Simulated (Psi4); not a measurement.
# BCl2 (SMILES Cl[B]Cl): a chain of runs, part 2 of 2

Psi4 1.11. Earlier steps stand in the parts before.

## 3. The harmonic vibrations at UTPSS-D3(BJ)/aug-cc-pVDZ (density fitting) (run 2)

input.in

```
memory 1.6 GB

molecule {
  0 2
  Cl     0.337901    -1.585171     0.018474
  B     -0.463656    -0.073052    -0.339802
  Cl     0.052460     1.487797     0.254849
  symmetry c1
}

set basis aug-cc-pVDZ
set reference uks
set t 298.15
set rotational_symmetry_number 2

e_tot, wfn = frequency('tpss-d3(bj)', return_wfn=True)
print_variables()
```

Launch:

```bash
$ psi4 -i input.in -o input.out -n 1
```

input.out, shortened:

```text
[...]
  Running in c1 symmetry.
[...]
  Nuclear repulsion =  100.862628955681217
[...]
  Multiplicity = 2
[...]
  Nalpha       = 20
  Nbeta        = 19
[...]
    Number of basis functions: 77
[...]
   @DF-UKS iter   1:  -945.23312843540953   -5.02595e-02   4.56426e-03 DIIS/ADIIS
[...]
   @DF-UKS iter  11:  -945.31849852796529   -1.68939e-10   7.08139e-09 DIIS
[...]
   @S^2 Observed:                7.537051019E-01
[...]
  @DF-UKS Final Energy:  -945.31849852796529
   => Energetics <=
    Nuclear Repulsion Energy =            100.8626232781047918
    One-Electron Energy =               -1503.8959571814880292
    Two-Electron Energy =                 518.2941692368929125
    DFT Exchange-Correlation Energy =     -60.5761235614905189
    Empirical Dispersion Energy =          -0.0032102999844631
    VV10 Nonlocal Energy =                  0.0000000000000000
    Total Energy =                       -945.3184985279652892
[...]
  -Total Gradient:
     Atom            X                  Y                   Z
    ------   -----------------  -----------------  -----------------
       1       -0.000024489880    -0.000007843855     0.000000024960
       2        0.000049974519     0.000108307116    -0.000000060234
       3       -0.000077755071    -0.000101844874     0.000000087001
[...]
  ==> Harmonic Vibrational Analysis <==
[...]
  Freq [cm^-1]                 272.5035            678.2333            946.9445
[...]
  IR activ [km/mol]             0.5802             18.9372             375.5431
[...]
  Total E_0, Enthalpy at 0 [K]                                                         -945.31417529 [Eh]
[...]
  Total H, Enthalpy at  298.15 [K]                                                     -945.30977599 [Eh]
[...]
  Total G, Gibbs energy at  298.15 [K]                                                 -945.34054316 [Eh]
[...]
```

On the terminal:

```text
Warning: used thermodynamics relations inappropriate for low-frequency modes: ['272.5035']
```

Run time: 1.8 min. Hardware: 1 thread of INTEL XEON PLATINUM 8581C at 2.10GHz (Emerald Rapids), shared host; peak memory 0.68 GiB.

## 4. A single-point energy at UMP2/def2-TZVPP (density fitting, density fitting for correlation) (run 3)

bcl2.py

```python
import psi4

psi4.set_memory(1600000000)
psi4.set_num_threads(1)
psi4.core.set_output_file('psi4.out', False)

geom = psi4.geometry("""
0 2
Cl
B 1 1.748531
Cl 2 1.748209 1 124.54675
symmetry c1
""")

psi4.set_options({
    'reference': 'uhf',
    'num_frozen_docc': 11,
})

E = psi4.energy("mp2/def2-TZVPP", molecule=geom)
print('E =', round(E, 9))
```

Launch:

```bash
$ python bcl2.py
```

psi4.out, shortened:

```text
[...]
  Running in c1 symmetry.
[...]
  Nuclear repulsion =  100.862620237907237
[...]
  Multiplicity = 2
[...]
  Nalpha       = 20
  Nbeta        = 19
[...]
    Number of basis functions: 115
[...]
   @DF-UHF iter   1:  -943.70575025012431   -3.67851e-01   2.08917e-03 ADIIS/DIIS
[...]
   @DF-UHF iter  13:  -943.73473365098221   -7.16227e-12   3.49270e-09 DIIS
[...]
   @S^2 Observed:                7.557845653E-01
[...]
    Orbital Energies [Eh]
    ---------------------
    Alpha Occupied:
       1A   -104.859170     2A   -104.859123     3A    -10.588445
       4A    -10.588392     5A     -8.056506     6A     -8.056453
       7A     -8.053766     8A     -8.053713     9A     -8.053492
      10A     -8.053440    11A     -7.747385    12A     -1.157706
      13A     -1.119966    14A     -0.698085    15A     -0.593386
      16A     -0.557170    17A     -0.528611    18A     -0.480162
      19A     -0.477206    20A     -0.370624
    Alpha Virtual:
      21A      0.056063    22A      0.146806    23A      0.180469
      24A      0.182541    25A      0.215945    26A      0.232733
[...]
  @DF-UHF Final Energy:  -943.73473365098221
   => Energetics <=
    Nuclear Repulsion Energy =            100.8626202379072367
    One-Electron Energy =               -1503.8171258688073522
    Two-Electron Energy =                 459.2197719799178230
    Total Energy =                       -943.7347336509822071
  UHF NO Occupations:
  HONO-2 :   18  A 1.9993175
  HONO-1 :   19  A 1.9984569
[...]
 Multipole Moments:
 ------------------------------------------------------------------------------------
     Multipole            Electronic (a.u.)      Nuclear  (a.u.)        Total (a.u.)
 ------------------------------------------------------------------------------------
 L = 1.  Multiply by 2.5417464519 to convert [e a0] to [Debye]
 Dipole X            :         -0.4580149            0.4139405           -0.0440744
 Dipole Y            :         -0.2416128            0.2176616           -0.0239512
 Dipole Z            :          0.0000000            0.0000000            0.0000000
 Magnitude           :                                                    0.0501618
[...]
```

On the terminal:

```text
E = -944.181287042
```

Wall time 2.2 s (1 thread of INTEL XEON PLATINUM 8581C at 2.10GHz (Emerald Rapids), shared host); peak memory 0.23 GiB.

## 5. Results

This closing draws on all 2 parts.

| quantity | value |
| --- | --- |
| run 1, UTPSS-D3(BJ)/aug-cc-pVDZ: total energy at the end | -945.31850 Eh |
| run 1, UTPSS-D3(BJ)/aug-cc-pVDZ: dipole moment | 0.22 D |
| run 1, UTPSS-D3(BJ)/aug-cc-pVDZ: HOMO energy (highest over α and β) | -5.56 eV |
| run 1, UTPSS-D3(BJ)/aug-cc-pVDZ: LUMO energy (lowest over α and β) | -3.16 eV |
| run 1, UTPSS-D3(BJ)/aug-cc-pVDZ: dispersion energy | -8.43 kJ/mol |
| run 1, UTPSS-D3(BJ)/aug-cc-pVDZ: ⟨S²⟩ | 0.754 |
| run 2, UTPSS-D3(BJ)/aug-cc-pVDZ: lowest harmonic wavenumber | 272 cm⁻¹ |
| run 2, UTPSS-D3(BJ)/aug-cc-pVDZ: highest harmonic wavenumber | 947 cm⁻¹ |
| run 2, UTPSS-D3(BJ)/aug-cc-pVDZ: zero-point energy | 11.4 kJ/mol |
| run 2, UTPSS-D3(BJ)/aug-cc-pVDZ: ideal-gas entropy at 298.15 K (symmetry number 2 as used) | 64.8 cal/(mol K) |
| run 3, UMP2/def2-TZVPP: total energy | -944.18129 Eh |
| run 3, UMP2/def2-TZVPP: HOMO energy (Hartree–Fock orbitals) (highest over α and β) | -10.09 eV |
| run 3, UMP2/def2-TZVPP: LUMO energy (Hartree–Fock orbitals) (lowest over α and β) | 1.53 eV |
| run 3, UMP2/def2-TZVPP: correlation energy (11 core orbitals frozen) | -446.6 mEh |
| run 3, UMP2/def2-TZVPP: ⟨S²⟩ of the reference determinant | 0.756 |

**Reading.** The optimisation (run 1, UTPSS-D3(BJ)/aug-cc-pVDZ) took 5 steps and changed the energy by -0.095 eV. All 3 modes (run 2, UTPSS-D3(BJ)/aug-cc-pVDZ) are real, so the shape is a minimum at this level.
